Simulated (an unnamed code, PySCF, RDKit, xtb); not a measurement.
# H2SO2: a search for the lowest isomer, part 2 of 2

Given the formula H2SO2 and nothing else, which arrangement of the atoms is the most stable in the gas at 1000 K, and what are its properties?

xtb, the unnamed code and PySCF; isolated molecules. Earlier steps stand in the parts before.

## (13) Frequencies after a tight-binding relaxation (GFN2-xTB)

start.xyz reads:

```xyz
5
c900
O     -0.588198    -0.851049     0.738457
O      0.061414     1.522437     0.000349
S      0.500558    -0.042895    -0.175641
H     -0.646782     1.716806    -0.625603
H     -0.287973    -0.843260     1.655486
```

Run with:

```sh
$ xtb start.xyz --gfn 2 --ohess tight
```

What it wrote, cut to the lines that bear on the results:

```text
* xtb version 6.7.1
[...]
          :  # basis functions                  20          :
[...]
          :  # electrons                        20          :
[...]
          :  Hamiltonian                  GFN2-xTB          :
[...]
          :  net charge                          0          :
          :  unpaired electrons                  0          :
[...]
   *** convergence criteria satisfied after 9 iterations ***
[...]
   *** GEOMETRY OPTIMIZATION CONVERGED AFTER 6 ITERATIONS ***
[...]
   *** convergence criteria satisfied after 3 iterations ***
[...]
         ::                     SUMMARY                     ::
         :::::::::::::::::::::::::::::::::::::::::::::::::::::
         :: total energy             -12.369592349320 Eh    ::
         :: gradient norm              0.000075857064 Eh/a0 ::
         :: HOMO-LUMO gap              3.661145909290 eV    ::
         ::.................................................::
         :: SCC energy               -12.409398487012 Eh    ::
         :: -> isotropic ES            0.038822648993 Eh    ::
         :: -> anisotropic ES         -0.002478068168 Eh    ::
         :: -> anisotropic XC          0.003485446140 Eh    ::
         :: -> dispersion             -0.001661786464 Eh    ::
         :: repulsion energy           0.039806137692 Eh    ::
         :: add. restraining           0.000000000000 Eh    ::
         :: total charge              -0.000000000000 e     ::
         :::::::::::::::::::::::::::::::::::::::::::::::::::::
[...]
        10        2.0000           -0.3562683              -9.6946 (HOMO)
        11                         -0.2217237              -6.0334 (LUMO)
[...]
     #   Z          covCN         q      C6AA      α(0)
     1   8          1.661    -0.401    20.863     6.166
     2   8          1.661    -0.401    20.863     6.166
Molecule has the following symmetry elements: (C2)
It seems to be the C2 point group
     3  16          1.728     0.180   133.884    19.477
     4   1          0.812     0.311     0.688     1.302
     5   1          0.812     0.311     0.688     1.302
[...]
          | TOTAL ENERGY              -12.369592349320 Eh   |
          | TOTAL ENTHALPY            -12.337696903191 Eh   |
          | TOTAL FREE ENERGY         -12.367938527042 Eh   |
          | GRADIENT NORM               0.000075880417 Eh/α |
[...]
```

## (14) Electronic excitations (TD-CAM-B3LYP/def2-SVPD)

An in-house driver calls PySCF's response routines at TD-CAM-B3LYP/def2-SVPD; it has no typed input.

What it wrote:

```text
coarse grid: 5040 points
cycle   1  E = -549.3838860252  dE =  4.022e-01  |g| = 6.729e-01  |ddm| = 2.419e+00
cycle   2  E = -549.3409516827  dE =  4.293e-02  |g| = 8.439e-01  |ddm| = 1.210e+00
cycle   3  E = -549.4695268562  dE = -1.286e-01  |g| = 6.603e-02  |ddm| = 6.316e-01
cycle   4  E = -549.4704328452  dE = -9.060e-04  |g| = 6.310e-03  |ddm| = 6.250e-02
cycle   5  E = -549.4704488186  dE = -1.597e-05  |g| = 1.728e-03  |ddm| = 9.511e-03
cycle   6  E = -549.4704497191  dE = -9.006e-07  |g| = 4.190e-04  |ddm| = 2.555e-03
final grid: 44912 points
cycle   7  E = -549.5395558605  dE = -1.239e-05  |g| = 9.910e-04  |ddm| = 1.143e-02
cycle   8  E = -549.5395560121  dE = -1.516e-07  |g| = 9.376e-04  |ddm| = 1.631e-03
cycle   9  E = -549.5395561740  dE = -1.620e-07  |g| = 2.281e-04  |ddm| = 8.067e-04
cycle  10  E = -549.5395561877  dE = -1.361e-08  |g| = 4.526e-05  |ddm| = 2.562e-04
cycle  11  E = -549.5395561884  dE = -6.969e-10  |g| = 1.419e-05  |ddm| = 6.795e-05
converged SCF energy = -549.5395561884

Static polarisability (au): isotropic 31.870, principal 28.169 30.581 36.862

Singlet excitations
state   eV       nm        f      main configurations
  1   4.6515    266.5   0.00003   H->L+1 0.86, H->L+4 0.10
  2   5.1261    241.9   0.00529   H->L 0.93
  3   6.3159    196.3   0.02337   H->L+2 0.92
  4   6.8049    182.2   0.01694   H->L+3 0.80, H->L+4 0.10, H->L+1 0.08
  5   7.7940    159.1   0.03412   H->L+5 0.82
  6   7.8221    158.5   0.01980   H->L+4 0.73, H->L+3 0.15
  7   7.8393    158.2   0.00043   H-2->L 0.52, H-1->L+1 0.38
  8   7.9891    155.2   0.05909   H-1->L 0.51, H-2->L+1 0.37

Triplet excitations (Tamm-Dancoff, eV): 3.9709 4.1967 5.9350
```

The roots found:

```tsv
excited state	energy (eV)	strength
1	4.652	0.0000
2	5.126	0.0053
3	6.316	0.0234
4	6.805	0.0169
5	7.794	0.0341
6	7.822	0.0198
7	7.839	0.0004
8	7.989	0.0591
```

## (15) NMR shieldings (GIAO PBE0/pcSseg-1)

An in-house driver calls PySCF's response routines at GIAO PBE0/pcSseg-1; it has no typed input.

What it wrote:

```text
coarse grid: 5040 points
cycle   1  E = -549.3333737869  dE =  4.612e-01  |g| = 7.324e-01  |ddm| = 2.183e+00
cycle   2  E = -549.2239300179  dE =  1.094e-01  |g| = 1.066e+00  |ddm| = 9.406e-01
cycle   3  E = -549.4243309839  dE = -2.004e-01  |g| = 7.475e-02  |ddm| = 6.241e-01
cycle   4  E = -549.4256017364  dE = -1.271e-03  |g| = 1.047e-02  |ddm| = 7.732e-02
cycle   5  E = -549.4256249559  dE = -2.322e-05  |g| = 2.953e-03  |ddm| = 1.436e-02
cycle   6  E = -549.4256264175  dE = -1.462e-06  |g| = 4.426e-04  |ddm| = 2.762e-03
final grid: 44912 points
cycle   7  E = -549.4647258237  dE = -1.474e-05  |g| = 5.916e-03  |ddm| = 1.257e-02
cycle   8  E = -549.4647192167  dE =  6.607e-06  |g| = 8.485e-03  |ddm| = 7.321e-03
cycle   9  E = -549.4647312902  dE = -1.207e-05  |g| = 5.950e-04  |ddm| = 4.558e-03
cycle  10  E = -549.4647313556  dE = -6.539e-08  |g| = 8.236e-05  |ddm| = 6.300e-04
cycle  11  E = -549.4647313569  dE = -1.279e-09  |g| = 3.473e-05  |ddm| = 9.426e-05
cycle  12  E = -549.4647313571  dE = -1.675e-10  |g| = 1.846e-05  |ddm| = 3.038e-05
converged SCF energy = -549.4647313571

GIAO shielding tensors (ppm)
atom      isotropic    diamagn.    paramagn.     s11        s22        s33       span
  0 O      229.030     389.472    -160.442     73.943    212.147    401.000    327.057
  1 O      229.033     388.998    -159.965     73.941    212.149    401.007    327.066
  2 S     -220.413    1050.726   -1271.139   -489.219   -134.579    -37.439    451.780
  3 H       26.551      30.928      -4.377     19.576     23.945     36.131     16.555
  4 H       26.551      30.825      -4.274     19.576     23.945     36.131     16.555
```

Isotropic shieldings, averaged over atoms that the bond graph makes equivalent (absolute, not shifts):

```tsv
atoms	shielding (ppm)
O1, O2	229.0
S3	-220.4
H4, H5	26.55
```

## (16) The cation at the same geometry (PBE0/def2-TZVPD)

input.yaml reads:

```yaml
crystal:
  periodic: [false, false, false]
  atoms:
    - {symbol: O, position_ang: [-0.588198, -0.851049, 0.738457]}
    - {symbol: O, position_ang: [0.061414, 1.522437, 0.000349]}
    - {symbol: S, position_ang: [0.500558, -0.042895, -0.175641]}
    - {symbol: H, position_ang: [-0.646782, 1.716806, -0.625603]}
    - {symbol: H, position_ang: [-0.287973, -0.843260, 1.655486]}
basis:
  gaussian: {orbitals: def2-TZVPD}
total_charge: 1
hamiltonian: {xc: pbe0}
magnetization: {spin_polarized: true, initial_magnetization: 1}
```

Run with:

```sh
$ dft run input.yaml --threads 2 --pin off --max-ram 4350MiB --events-out events.jsonl --progress --plain --runs-dir runs
```

What it wrote:

```text
Warning: RAYON_NUM_THREADS=2 ignored (pool sized by the plan → 2); use --threads N
[... 2 set-up lines as earlier in the session ...]
  parameter a = 0.25
  parameter kappa = 0.804
  parameter beta = 0.06672455060314922
  exchange = (1 - a)*pbe_x(kappa = kappa, mu = beta*pi^2/3) + a*exact_x
  correlation = pbe_c(beta = beta)
785 factors; their error is unknown
mean field evaluation 1: about -14929.5058 eV, gradient 7.2e1 eV
mean field evaluation 2: about -14863.6879 eV, gradient 1.4e2 eV
mean field evaluation 4: about -14945.9051 eV, gradient 5.1e0 eV
mean field evaluation 8: about -14946.0428 eV, gradient 2.3e-1 eV
mean field evaluation 16: about -14946.0429 eV, gradient 8.2e-5 eV
mean field -14946.04293397 eV, -549.2569470317 hartree, gradient 3.0e-5 eV, S^2 0.756443; 0 other end points of the search recorded, 0 dependent functions left out
reference -14946.04296628 eV, -549.2569482189 hartree; 17, 16 occupied and 127, 128 virtual orbitals, 785 factors
Total energy: -14946.04296628 eV, -549.2569482189 hartree
```

It took 3.3 s on 2 threads of Arm Neoverse V1, shared host.

Difference from the parent: 9.22 eV.

## (17) The anion at the same geometry (PBE0/def2-TZVPD)

input.yaml: that of step 16 with these lines changed.

```diff
@@ -10,4 +10,5 @@
   gaussian: {orbitals: def2-TZVPD}
-total_charge: 1
+scf: {lower_state_search: "off"}
 hamiltonian: {xc: pbe0}
 magnetization: {spin_polarized: true, initial_magnetization: 1}
+total_charge: -1
```

Run with:

```sh
$ dft run input.yaml --threads 2 --pin off --max-ram 4350MiB --events-out events.jsonl --progress --plain --runs-dir runs
```

What it wrote, cut to the lines that bear on the results:

```text
Warning: RAYON_NUM_THREADS=2 ignored (pool sized by the plan → 2); use --threads N
[... 2 set-up lines as earlier in the session ...]
[...]
785 factors; their error is unknown
[...]
mean field -14954.43998012 eV, -549.5655327861 hartree, gradient 4.7e-6 eV, S^2 0.750594; 0 other end points of the search recorded, 0 dependent functions left out
reference -14954.44000671 eV, -549.5655337630 hartree; 18, 17 occupied and 126, 127 virtual orbitals, 785 factors
Total energy: -14954.44000671 eV, -549.5655337630 hartree
Checks for a lower state left out: stability, starts, cluster_reference, orbital_swaps, neighbouring_geometries, increment
```

Run time: 3.6 s. Hardware: 2 threads of Arm Neoverse V1, shared host.

Parent less the species with the added electron: -0.82 eV. The extra electron isn't bound at this geometry, so the number measures the basis, not the molecule.

## (18) The triplet at the same geometry (PBE0/def2-TZVPD)

input.yaml: that of step 17 with these lines changed.

```diff
@@ -10,5 +10,3 @@
   gaussian: {orbitals: def2-TZVPD}
-scf: {lower_state_search: "off"}
+magnetization: {spin_polarized: true, initial_magnetization: 2}
 hamiltonian: {xc: pbe0}
-magnetization: {spin_polarized: true, initial_magnetization: 1}
-total_charge: -1
```

Run with:

```sh
$ dft run input.yaml --threads 2 --pin off --max-ram 4350MiB --events-out events.jsonl --progress --plain --runs-dir runs
```

What it wrote, cut to the lines that bear on the results:

```text
Warning: RAYON_NUM_THREADS=2 ignored (pool sized by the plan → 2); use --threads N
[... 7 set-up lines as earlier in the session ...]
785 factors; their error is unknown
mean field evaluation 1: about -14945.0806 eV, gradient 4.5e1 eV
mean field evaluation 2: about -14930.4051 eV, gradient 7.7e1 eV
mean field evaluation 4: about -14951.3831 eV, gradient 2.3e0 eV
mean field evaluation 8: about -14951.4114 eV, gradient 1.1e-1 eV
mean field evaluation 16: about -14951.4498 eV, gradient 6.2e-4 eV
mean field evaluation 32: about -14951.3850 eV, gradient 2.2e-1 eV
mean field -14951.44983219 eV, -549.4556468764 hartree, gradient 4.9e-6 eV, S^2 2.007643; 2 other end points of the search recorded, 0 dependent functions left out
reference -14951.44987998 eV, -549.4556486325 hartree; 18, 16 occupied and 126, 128 virtual orbitals, 785 factors
Total energy: -14951.44987998 eV, -549.4556486325 hartree
```

Wall time 8.4 s (2 threads of Arm Neoverse V1, shared host).

It lies 3.82 eV above the singlet.

## (19) Stability of the closed-shell solution (PBE0/def2-SVP)

job.py reads:

```python
from pyscf import gto, dft

mol = gto.Mole()
mol.atom = '''
O     -0.588198    -0.851049     0.738457
O      0.061414     1.522437     0.000349
S      0.500558    -0.042895    -0.175641
H     -0.646782     1.716806    -0.625603
H     -0.287973    -0.843260     1.655486
'''
mol.basis = 'def2-svp'
mol.max_memory = 3100
mol.charge = 0
mol.verbose = 3
mol.build()

mf = dft.RKS(mol)
mf.xc = 'pbe0'
mf = mf.density_fit(auxbasis='def2-universal-jkfit')
mf.grids.level = 3
mf.max_cycle = 100
mf.kernel()
if not mf.converged:
    mf = mf.newton().run(mf.mo_coeff, mf.mo_occ)

energy = mf.e_tot
print('Final energy', energy)
mo_i, mo_e, stable_i, stable_e = mf.stability(internal=True, external=True, return_status=True)
print('stable: internal', stable_i, 'external', stable_e)
```

Run with:

```sh
$ OMP_NUM_THREADS=2 python job.py
```

What it wrote:

```text
converged SCF energy = -549.249707181628
Final energy -549.2497071816279
<class 'pyscf.df.df_jk.DFRKS'> wavefunction is stable in the internal stability analysis
<class 'pyscf.df.df_jk.DFRKS'> wavefunction is stable in the real -> complex stability analysis
<class 'pyscf.df.df_jk.DFRKS'> wavefunction is stable in the RHF/RKS -> UHF/UKS stability analysis
stable: internal True external True
```

## (20) Results

What follows sums up all 2 parts.

```
                                                    quantity                                                                    value
                                      lowest structure found                                                         OSO, singlet, C2
                                               next finalist                                   OSO, singlet, 1.3 kcal/mol higher in G
                   share at equilibrium, among the finalists                                                                   61.2 %
                                                      funnel  18 starts, 12 minima at GFN2-xTB, 7 screening runs, 4 relaxed, 4 ranked
harmonic wavenumbers, lowest and highest (PBE0-D4/def2-TZVP)                                                        357 and 3795 cm⁻¹
                         rotational constants, same geometry                                               0.882, 0.2867, 0.2253 cm⁻¹
                             dipole moment (PBE0/def2-TZVPD)                                                                   0.72 D
                               HOMO energy (PBE0/def2-TZVPD)                                                                 -6.62 eV
                               LUMO energy (PBE0/def2-TZVPD)                                                                 -0.39 eV
                             HOMO–LUMO gap (PBE0/def2-TZVPD)                                                                  6.23 eV
                  lowest excitation (TD-CAM-B3LYP/def2-SVPD)                                                      4.65 eV (f = 0.000)
                strongest of the states computed, same level                                                      7.99 eV (f = 0.059)
         lowest triplet excitation, same level, Tamm-Dancoff                                                                  3.97 eV
                                  vertical ionisation energy                                                                  9.22 eV
                                  vertical electron affinity                       -0.82 eV (unbound: the value depends on the basis)
                               vertical triplet less singlet                                                                 +3.82 eV
```

In words: The search ends on `OSO`. The next finalist is drawn with the same bonds. At 1.3 kcal/mol the two aren't resolved. GFN2-xTB, HF/STO-3G, r2SCAN-D4/def2-SVP, PBE0-D4/def2-TZVP, HF/def2-TZVPP and MP2/def2-TZVPP already put its bonding pattern lowest among the structures in one piece. Lowest found is not proven lowest: the search is finite, and each finalist counts with one conformer. The lowest isomer need not be the one that is made and kept in a bottle, which depends on barriers.
